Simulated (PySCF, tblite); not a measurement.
# pyrazolidine (C3H8N2): geometry, infrared bands, NMR shifts and spin-spin couplings

What infrared bands, NMR shifts and spin-spin couplings should pyrazolidine (C3H8N2) (`C1CNNC1`) show?

The runs use tblite 0.8.0 and PySCF 2.14.0, with density-fitted response routines of our own; the level of theory stands in each step. All values are computed, except where a source is named. Atoms are numbered from 0 throughout.

### 1 The molecule as given

13 atoms, charge 0, multiplicity 1; geometry from: force field or distance geometry start.

Bonds of the start (Å): C0–C1 1.51, C1–N2 1.46, N2–N3 1.40, N3–C4 1.42, C4–C0 1.51, C0–H5 1.12, C0–H6 1.09, C1–H7 1.09, C1–H8 1.13, N2–H9 1.04, N3–H10 1.05, C4–H11 1.09, C4–H12 1.12.

### 2 Geometry optimisation with GFN2-xTB

Job settings and geometry (Å):

```
{"job": {"kind": "relax", "xc": "GFN2-xTB", "basis": "xTB"}, "charge": 0, "multiplicity": 1}
C      0.105800     1.024200     0.090900
C      1.148900    -0.068100     0.081700
N      0.437300    -1.324900     0.275000
N     -0.926000    -0.999800     0.322400
C     -1.088500     0.225800    -0.383900
H      0.320400     1.795800    -0.690100
H     -0.020300     1.463800     1.082700
H      1.650600     0.008500    -0.888400
H      1.858700     0.125800     0.942900
H      0.656300    -2.006000    -0.485700
H     -1.227800    -0.959800     1.325700
H     -2.054300     0.718600    -0.238500
H     -0.865500    -0.003500    -1.452300
```

The run is started by

```sh
> OMP_NUM_THREADS=1 python probes_run.py task.json out
```

This one command runs all jobs of the session in turn.

The log of the run:

```text
step      E/eV     max force
  0    -443.46252    2.526
  1    -443.62140    0.952
  2    -443.66838    0.554
  3    -443.72362    0.586
  4    -443.74135    0.569
  5    -443.76117    0.314
  6    -443.77118    0.296
  7    -443.78028    0.181
  8    -443.78386    0.153
  9    -443.78611    0.109
 10    -443.78825    0.123
 11    -443.79056    0.130
 12    -443.79251    0.101
 13    -443.79391    0.087
 14    -443.79494    0.080
 15    -443.79574    0.067
 16    -443.79632    0.058
 17    -443.79679    0.062
 18    -443.79732    0.072
 19    -443.79801    0.079
 20    -443.79879    0.084
 21    -443.79958    0.067
 22    -443.80041    0.078
 23    -443.80137    0.088
 24    -443.80249    0.094
 25    -443.80372    0.097
 26    -443.80504    0.098
 27    -443.80656    0.114
 28    -443.80821    0.102
 29    -443.80973    0.097
 30    -443.81112    0.098
 31    -443.81261    0.105
 32    -443.81454    0.120
 33    -443.81678    0.114
 34    -443.81876    0.131
 35    -443.82052    0.154
 36    -443.82173    0.260
 37    -443.82454    0.288
 38    -443.82792    0.159
 39    -443.83356    0.224
 40    -443.83613    0.254
 41    -443.83988    0.237
 42    -443.84194    0.095
 43    -443.84330    0.075
 44    -443.84452    0.081
 45    -443.84513    0.128
 46    -443.84562    0.075
 47    -443.84623    0.050
 48    -443.84638    0.041
 49    -443.84648    0.029
 50    -443.84657    0.022
 51    -443.84662    0.018
 52    -443.84666    0.013
 53    -443.84667    0.010
```

Step by step: (not every step is listed)

```
step  energy from step 0 (eV)  largest force (eV/Å)
   0                   0.0000                2.5257
   1                  -0.1589                0.9521
   2                  -0.2059                0.5543
   3                  -0.2611                0.5859
   4                  -0.2788                0.5690
   5                  -0.2987                0.3136
   6                  -0.3087                0.2965
   7                  -0.3178                0.1814
   8                  -0.3213                0.1531
  12                  -0.3300                0.1012
  16                  -0.3338                0.0582
  20                  -0.3363                0.0836
  24                  -0.3400                0.0942
  28                  -0.3457                0.1018
  32                  -0.3520                0.1204
  36                  -0.3592                0.2603
  40                  -0.3736                0.2545
  44                  -0.3820                0.0806
  48                  -0.3839                0.0415
  49                  -0.3840                0.0294
  50                  -0.3841                0.0217
  51                  -0.3841                0.0181
  52                  -0.3841                0.0132
  53                  -0.3842                0.0099
```

Close pairs (by a distance rule), those that changed most:

```
  bond  before (Å)  after (Å)  change (Å)
 N3–C4       1.424      1.466      +0.042
 C1–H8       1.133      1.095      -0.038
 C0–C1       1.510      1.546      +0.035
 C0–C4       1.513      1.546      +0.033
 C0–H5       1.119      1.089      -0.030
N3–H10       1.048      1.019      -0.029
 N2–H9       1.044      1.019      -0.025
C4–H12       1.115      1.095      -0.021
```

The final coordinates are the input of the step that follows.

### 3 Infrared spectrum with GFN2-xTB

Job settings and geometry (Å):

```
{"job": {"kind": "ir", "xc": "GFN2-xTB", "basis": "xTB"}, "charge": 0, "multiplicity": 1}
C      0.159067     1.021277    -0.144453
C      1.177469    -0.067363     0.263888
N      0.503955    -1.351944     0.057253
N     -0.880807    -1.113014     0.265186
C     -1.156080     0.219509    -0.279425
H      0.431503     1.491301    -1.087791
H      0.081420     1.795935     0.616250
H      2.105602    -0.024659    -0.302706
H      1.414429     0.011018     1.329717
H      0.603959    -1.643478    -0.914262
H     -1.026783    -1.112382     1.273805
H     -1.995167     0.680539     0.238242
H     -1.422955     0.093745    -1.333430
```

The log of the run:

```text
mode    cm-1     km/mol
  1      87.7      1.65
  2     300.2      4.79
  3     650.3      1.84
  4     676.4      2.72
  5     821.7      3.45
  6     882.0     66.39
  7     896.8     37.69
  8     953.6     54.60
  9     957.8     26.59
 10     984.6      4.16
 11    1022.0     14.30
 12    1035.9     13.91
 13    1086.8      1.20
 14    1099.9     10.33
 15    1175.8      0.79
 16    1195.5      1.54
 17    1235.3     10.84
 18    1254.8      3.64
 19    1276.4      0.37
 20    1288.8     11.81
 21    1331.9      1.63
 22    1428.5      1.65
 23    1477.5      0.81
 24    1488.3      0.06
 25    1503.0      0.01
 26    2943.0      4.79
 27    2944.9     73.16
 28    3003.5     45.13
 29    3010.8      2.35
 30    3016.6     89.42
 31    3019.7     39.36
 32    3305.8      7.61
 33    3312.9     21.52
```

The strongest bands and the atoms that carry them (share of the mass-weighted mode):

```
cm⁻¹  km/mol                                atoms
 882    66.4          H10 15 %, H11 10 %, H7 10 %
 897    37.7  H9 32 %, H10 27 %, N2 16 %, N3 13 %
 954    54.6   N3 20 %, N2 20 %, C4 15 %, C1 14 %
 958    26.6   C0 28 %, C1 13 %, C4 12 %, H7 12 %
2945    73.2                    H12 66 %, H8 23 %
3004    45.1           H5 37 %, H6 34 %, H11 10 %
3017    89.4           H7 43 %, H11 31 %, H6 14 %
3020    39.4            H6 35 %, H5 35 %, H7 16 %
```

### 4 NMR shieldings: PBE0/pcSseg-1

The job, as its differences from that of step 3:

```diff
@@ -1,2 +1,2 @@
-{"job": {"kind": "ir", "xc": "GFN2-xTB", "basis": "xTB"}, "charge": 0, "multiplicity": 1}
+{"job": {"kind": "nmr", "xc": "PBE0", "basis": "pcSseg-1"}, "charge": 0, "multiplicity": 1}
 C      0.159067     1.021277    -0.144453
```

Level: GIAO PBE0/pcSseg-1 NMR shielding, non-relativistic, gas phase.

The log of the run:

```text
coarse grid: 10344 points
cycle   1  E = -228.2430032483  dE =  5.639e-01  |g| = 3.143e-01  |ddm| = 3.086e+00
cycle   2  E = -228.2508071360  dE = -7.804e-03  |g| = 2.684e-01  |ddm| = 5.965e-01
cycle   3  E = -228.2677778784  dE = -1.697e-02  |g| = 6.220e-02  |ddm| = 2.865e-01
cycle   4  E = -228.2685561734  dE = -7.783e-04  |g| = 7.606e-03  |ddm| = 5.013e-02
cycle   5  E = -228.2685627483  dE = -6.575e-06  |g| = 5.315e-03  |ddm| = 1.171e-02
cycle   6  E = -228.2685689933  dE = -6.245e-06  |g| = 4.019e-04  |ddm| = 4.704e-03
final grid: 98584 points
cycle   7  E = -228.2956354953  dE = -2.875e-05  |g| = 7.880e-03  |ddm| = 2.486e-02
cycle   8  E = -228.2956299705  dE =  5.525e-06  |g| = 9.353e-03  |ddm| = 1.470e-02
cycle   9  E = -228.2956508886  dE = -2.092e-05  |g| = 3.798e-04  |ddm| = 7.882e-03
cycle  10  E = -228.2956509137  dE = -2.517e-08  |g| = 1.359e-04  |ddm| = 3.769e-04
cycle  11  E = -228.2956509171  dE = -3.331e-09  |g| = 5.676e-05  |ddm| = 1.544e-04
cycle  12  E = -228.2956509178  dE = -6.830e-10  |g| = 3.335e-06  |ddm| = 5.027e-05
converged SCF energy = -228.2956509178

GIAO shielding tensors (ppm)
atom      isotropic    diamagn.    paramagn.     s11        s22        s33       span
  0 C      156.611     249.856     -93.245    120.704    172.706    176.424     55.719
  1 C      133.627     244.922    -111.295     95.041    133.488    172.351     77.310
  2 N      154.844     317.915    -163.072     89.813    152.141    222.576    132.763
  3 N      155.287     317.943    -162.656     89.741    152.109    224.010    134.269
  4 C      133.854     244.904    -111.050     94.902    134.078    172.583     77.681
  5 H       30.038      30.758      -0.719     25.218     27.762     37.135     11.917
  6 H       30.022      30.738      -0.716     25.235     27.723     37.108     11.873
  7 H       28.582      29.674      -1.092     24.214     26.744     34.788     10.575
  8 H       29.154      29.747      -0.592     23.125     27.885     36.453     13.328
  9 H       29.511      32.247      -2.736     20.854     28.616     39.062     18.208
 10 H       29.498      32.250      -2.752     20.808     28.621     39.064     18.256
 11 H       28.590      29.698      -1.107     24.197     26.774     34.799     10.602
 12 H       29.113      29.727      -0.614     23.075     27.866     36.398     13.323
```

Run time: 28 s. Hardware: 1 thread, shared host.

The references, computed at this level on geometries of the same kind, shield at (ppm): ¹H TMS 31.72, ¹³C TMS 186.9, ¹⁵N NH3 267.7. Their shielding less the atom's gives the shift. The references are single molecules in the gas phase, so shifts against H2O, NH3, PH3, H3PO4 or CFCl3 are not on the usual liquid scales and can be off by tens of ppm. Atoms listed in one row are averaged.

```
           atoms                                                  environment  σ (ppm)  δ (ppm)  δ scaled to CDCl3
          C1, C4                                          sp3 CH2 bonded to N    133.7     53.2               50.0
              C0                                            sp3 CH2 in a ring    156.6     30.3               27.7
H7, H8, H11, H12                           hydrogen on an sp3 CH2 bonded to N    28.86     2.86               2.80
         H9, H10  hydrogen on a nitrogen bonded to C, N, in a 5-membered ring    29.50     2.21                  –
          H5, H6                             hydrogen on an sp3 CH2 in a ring    30.03     1.69               1.70
          N2, N3             nitrogen bonded to C, N, H, in a 5-membered ring    155.1    112.7                  –
```

The scaled column applies a straight-line fit of computed shieldings to shifts measured in CDCl3 (root-mean-square error 0.16 ppm for H, 1.9 ppm for C).

The run also stored atomic charges by several schemes (e):

```
 atoms  Mulliken    IAO  Hirshfeld  ESP fit
    C0     -0.30  -0.31      -0.09    -0.12
C1, C4     -0.04  -0.18      -0.04     0.16
N2, N3     -0.34  -0.33      -0.14    -0.63
```

Mayer bond orders: C0–C1 1.01, C1–N2 0.98, N2–N3 1.02, N3–C4 0.98, C4–C0 1.01.

Ring of atoms C0, C1, N2, N3, C4: NICS(0) -7.4, NICS(1) -4.7, NICS(1)zz -9.6 ppm (means of both faces).

### 5 J couplings: B3LYP/pcJ-1

The job, as its differences from that of step 4:

```diff
@@ -1,2 +1,2 @@
-{"job": {"kind": "nmr", "xc": "PBE0", "basis": "pcSseg-1"}, "charge": 0, "multiplicity": 1}
+{"job": {"kind": "j", "xc": "B3LYP", "basis": "pcJ-1"}, "charge": 0, "multiplicity": 1}
 C      0.159067     1.021277    -0.144453
```

With the program's defaults for keys left out, this is: B3LYP/pcJ-1 indirect spin-spin coupling, non-relativistic, gas phase.

The log of the run:

```text
coarse grid: 10344 points
cycle   1  E = -228.5316192707  dE =  5.007e-01  |g| = 3.792e-01  |ddm| = 2.762e+00
cycle   2  E = -228.5315386893  dE =  8.058e-05  |g| = 3.817e-01  |ddm| = 7.827e-01
cycle   3  E = -228.5658290965  dE = -3.429e-02  |g| = 7.647e-02  |ddm| = 4.067e-01
cycle   4  E = -228.5669180939  dE = -1.089e-03  |g| = 1.411e-02  |ddm| = 6.603e-02
cycle   5  E = -228.5669408032  dE = -2.271e-05  |g| = 9.184e-03  |ddm| = 1.878e-02
cycle   6  E = -228.5669590262  dE = -1.822e-05  |g| = 4.481e-04  |ddm| = 7.700e-03
cycle   7  E = -228.5669590686  dE = -4.242e-08  |g| = 1.063e-04  |ddm| = 5.096e-04
final grid: 98584 points
cycle   8  E = -228.6060855016  dE = -8.381e-05  |g| = 5.915e-03  |ddm| = 2.120e-02
cycle   9  E = -228.6060811116  dE =  4.390e-06  |g| = 7.300e-03  |ddm| = 1.121e-02
cycle  10  E = -228.6060938491  dE = -1.274e-05  |g| = 4.269e-04  |ddm| = 6.301e-03
cycle  11  E = -228.6060938733  dE = -2.415e-08  |g| = 2.041e-04  |ddm| = 4.617e-04
cycle  12  E = -228.6060938803  dE = -7.044e-09  |g| = 8.515e-05  |ddm| = 2.104e-04
cycle  13  E = -228.6060938818  dE = -1.477e-09  |g| = 3.998e-06  |ddm| = 7.294e-05
cycle  14  E = -228.6060938818  dE = -2.444e-12  |g| = 2.859e-06  |ddm| = 5.676e-06
converged SCF energy = -228.6060938818

Indirect spin-spin couplings (Hz)
  i      j    bonds     total        FC       PSO       DSO        SD
  0 C    1 C    1     34.693    34.843    -0.376     0.227         -
  0 C    2 N    2      0.312     0.015     0.244    -0.001     0.054
  0 C    3 N    2      0.295     0.011     0.233    -0.001     0.052
  0 C    4 C    1     34.795    34.925    -0.356     0.227         -
  0 C    5 H    1    136.605   134.799     0.958     0.848         -
  0 C    6 H    1    136.707   134.903     0.957     0.847         -
  0 C    7 H    2     -0.311    -0.232     0.087    -0.166         -
  0 C    8 H    2     -0.269    -0.148    -0.009    -0.113         -
  0 C    9 H    3      0.708     0.777     0.116    -0.185         -
  0 C   10 H    3      0.599     0.668     0.129    -0.198         -
  0 C   11 H    2     -0.449    -0.371     0.086    -0.163         -
  0 C   12 H    2     -0.226    -0.107    -0.004    -0.114         -
  1 C    2 N    1      0.077     0.567     0.395    -0.094    -0.790
  1 C    3 N    2      2.118     1.576     0.454     0.003     0.084
  1 C    4 C    2      0.460     0.524    -0.088     0.025         -
  1 C    5 H    2     -1.643    -1.542     0.011    -0.113         -
  1 C    6 H    2     -2.404    -2.320     0.023    -0.106         -
  1 C    7 H    1    141.292   139.915     0.469     0.908         -
  1 C    8 H    1    147.905   146.557     0.409     0.939         -
  1 C    9 H    2      0.427     0.632     0.087    -0.292         -
  1 C   10 H    3     -1.123    -0.998    -0.005    -0.120         -
  1 C   11 H    3      4.522     4.561     0.357    -0.397         -
  1 C   12 H    3      0.403     0.395     0.288    -0.281         -
  2 N    3 N    1     -9.293   -10.134     0.133     0.039     0.668
  2 N    4 C    2      2.104     1.567     0.450     0.004     0.082
  2 N    5 H    3     -0.208    -0.290    -0.056     0.125     0.012
  2 N    6 H    3     -0.570    -0.623    -0.149     0.177     0.025
  2 N    7 H    2     -1.489    -1.418    -0.124     0.060    -0.006
  2 N    8 H    2     -5.248    -5.360     0.048     0.024     0.040
  2 N    9 H    1    -71.229   -68.728    -2.024    -0.390    -0.087
  2 N   10 H    2     -5.002    -5.005    -0.155     0.093     0.066
  2 N   11 H    3     -1.751    -1.848    -0.135     0.230     0.003
  2 N   12 H    3      0.338     0.245    -0.029     0.084     0.039
  3 N    4 C    1      0.092     0.604     0.376    -0.094    -0.794
  3 N    5 H    3     -0.510    -0.558    -0.151     0.173     0.026
  3 N    6 H    3     -0.304    -0.383    -0.061     0.130     0.011
  3 N    7 H    3     -1.851    -1.949    -0.135     0.232     0.002
  3 N    8 H    3      0.379     0.284    -0.025     0.080     0.041
  3 N    9 H    2     -4.963    -4.969    -0.153     0.092     0.067
  3 N   10 H    1    -71.321   -68.819    -2.024    -0.389    -0.088
  3 N   11 H    2     -1.369    -1.297    -0.127     0.060    -0.006
  3 N   12 H    2     -5.406    -5.522     0.051     0.023     0.042
  4 C    5 H    2     -2.506    -2.419     0.017    -0.104         -
  4 C    6 H    2     -1.503    -1.404     0.015    -0.114         -
  4 C    7 H    3      4.765     4.803     0.368    -0.405         -
  4 C    8 H    3      0.473     0.466     0.275    -0.268         -
  4 C    9 H    3     -1.110    -0.984    -0.007    -0.119         -
  4 C   10 H    2      0.407     0.614     0.086    -0.292         -
  4 C   11 H    1    141.016   139.633     0.475     0.908         -
  4 C   12 H    1    148.100   146.754     0.409     0.936         -
  5 H    6 H    2    -12.057   -12.225     2.515    -2.346         -
  5 H    7 H    3     10.157    10.221    -0.328     0.264         -
  5 H    8 H    3      8.613     8.749     2.228    -2.364         -
  5 H    9 H    4     -0.423    -0.264     0.123    -0.282         -
  5 H   10 H    4     -0.513    -0.367     2.192    -2.338         -
  5 H   11 H    3      2.696     2.848     1.677    -1.829         -
  5 H   12 H    3     11.303    11.352    -0.542     0.493         -
  6 H    7 H    3      2.380     2.531     1.639    -1.790         -
  6 H    8 H    3     11.020    11.069    -0.523     0.474         -
  6 H    9 H    4     -0.523    -0.377     2.179    -2.325         -
  6 H   10 H    4     -0.443    -0.280     0.205    -0.368         -
  6 H   11 H    3     10.284    10.347    -0.344     0.281         -
  6 H   12 H    3      8.169     8.306     2.192    -2.329         -
  7 H    8 H    2    -12.229   -12.312     2.327    -2.245         -
  7 H    9 H    3      6.007     6.072    -0.182     0.117         -
  7 H   10 H    4     -0.823    -0.631     2.133    -2.325         -
  7 H   11 H    4     -0.762    -0.652     2.016    -2.125         -
  7 H   12 H    4     -0.565    -0.424     1.041    -1.181         -
  8 H    9 H    3     13.332    13.508     3.251    -3.427         -
  8 H   10 H    4     -0.242    -0.122    -0.875     0.755         -
  8 H   11 H    4     -0.550    -0.409     0.980    -1.121         -
  8 H   12 H    4     -0.424    -0.316     2.066    -2.174         -
  9 H   10 H    3     15.864    16.000     4.166    -4.302         -
  9 H   11 H    4     -0.812    -0.621     2.142    -2.334         -
  9 H   12 H    4     -0.243    -0.119    -0.837     0.714         -
 10 H   11 H    3      6.286     6.348    -0.214     0.152         -
 10 H   12 H    3     13.114    13.291     3.229    -3.406         -
 11 H   12 H    2    -12.218   -12.301     2.326    -2.243         -
```

Run time: 62 s. Hardware: 1 thread, shared host.

Couplings of 1 Hz or more, nine at most for each number of bonds, with means over like pairs (isotopes 13C, 1H, 15N):

```
  pair  bonds  J (Hz)  Fermi contact (Hz)  dihedral (°)
 C1–H7      1   144.6               143.2             –
 C0–H5      1   136.7               134.9             –
 N2–H9      1   -71.3               -68.8             –
 C0–C1      1    34.7                34.9             –
 N2–N3      1    -9.3               -10.1             –
 H7–H8      2   -12.2               -12.3             –
 H5–H6      2   -12.1               -12.2             –
N2–H10      2    -5.0                -5.0             –
 N2–H7      2    -3.4                -3.4             –
 C1–N3      2     2.1                 1.6             –
 C1–H5      2    -2.0                -1.9             –
H9–H10      3    15.9                16.0           163
 H5–H7      3    10.7                10.7            14
 H7–H9      3     9.7                 9.8             –
 H5–H8      3     5.5                 5.6             –
C1–H11      3     2.5                 2.6             –
C1–H10      3    -1.1                -1.0           -80
```

Where two rows join the same classes of atoms, they are the two kinds of pair (J and J′ of an AA′XX′ pattern), each a mean over its own pairs alone.

The spin-dipole term was solved for some atoms only; pairs without it lack that part.

Quadrupole couplings from the field gradients of the same density:

```
atom  isotope  eQq/h (MHz)     η
  N3      14N       -6.579  0.39
  N2      14N       -6.569  0.39
```

Shifts (PBE0/pcSseg-1, scaled to CDCl3 for protons on carbon, raw for the others) and these couplings together give the proton spectrum at 400 MHz below. H–H couplings in it are scaled by factors fitted to measured ones, so they differ from the table.

¹H NMR δ 2.80 (m, 4H), 2.21 (br s, 2H), 1.70 (m, 2H).

### 6 Outcome

```
                                                               quantity                    value
                              strongest single infrared mode (GFN2-xTB)     3017 cm⁻¹, 89 km/mol
                                           zero-point energy (GFN2-xTB)            72.4 kcal/mol
¹³C shifts against TMS (PBE0/pcSseg-1, means over atoms taken as alike)           53.2, 30.3 ppm
 ¹H shifts against TMS (PBE0/pcSseg-1, means over atoms taken as alike)     2.86, 2.21, 1.69 ppm
¹⁵N shifts against NH3 (PBE0/pcSseg-1, means over atoms taken as alike)                112.7 ppm
                            largest coupling of the table (B3LYP/pcJ-1)  ¹J(C,H) C1–H7, 144.6 Hz
```

What this shows: The optimisation took 53 steps and gained 0.384 eV; among the close pairs (by a distance rule), N3–C4 changed most, from 1.424 to 1.466 Å. All 33 modes are real, so the xTB geometry is a minimum. GFN2-xTB is a fitted tight-binding method: band positions and strengths are rough. Its intensities can rank the bands wrongly. The most deshielded hydrogen is H7, H8, H11, H12 (mean) (hydrogen on an sp3 CH2 bonded to N), at 2.86 ppm: its carbon carries N, which withdraws density. At PBE0/pcSseg-1: The largest span, 134 ppm, is at N2, N3, where the paramagnetic term is -163 ppm. In the run at B3LYP/pcJ-1, the largest coupling of the table is C1–H7 (mean over like pairs), 144.6 Hz, of which the Fermi-contact term gives 143.2 Hz. Couplings across rotatable bonds belong to this one conformer; where others are populated, the observed values are averages.
